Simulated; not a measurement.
We consider chalcopyrite CdSnP₂, described by PBE-D4 (PAW).

Run with plane-wave cutoff 520 eV, 8×8×8 k mesh, Fermi–Dirac smearing 0.01 eV, scalar-relativistic PAW data made under PBE.

On both sides of the equilibrium volume: at 24.712 Å³/atom the pressure is 1.33 GPa and the direct gap at Γ 0.509 eV; at 25.721 Å³/atom they are -1.22 GPa and 0.329 eV. The fitted bulk modulus is 63.6 GPa.

Work out the volume deformation potential of this gap and its pressure coefficient, in two ways.

a_V = dE_g/d ln V = (0.329 − 0.509)/ln(25.721/24.712) = -4.50 eV. Since dP = −B d ln V, dE_g/dP = −a_V/B = 71 meV/GPa. Straight from the pressures: (0.509 − 0.329)/(1.33 − (-1.22)) = 71 meV/GPa. At this level and over this range the gap at Γ widens under pressure.

Spin–orbit coupling is not included.

Note: the relaxation could not lower the start's symmetry, so the cell can be a saddle point above a distorted one; the bulk modulus comes from volumes at which shape and atoms were relaxed.
